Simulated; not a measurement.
**Volume per atom (Å³) in related cells**

A. ZrO2 (P4₂/nmc)
B. ZrO2 (P2₁/c)

Computed with an electronic-structure code (plane waves, PAW), its PAW set soft_1. Each column's cells are at rest at that level; cells on a host keep its relaxed lattice. No structure search was made; lower ones may exist.

```tsv
system	PBE
A	11.55
B	12.02
```

With PBE the value of B exceeds that of A by 0.47 Å³.

The program is an electronic-structure code.
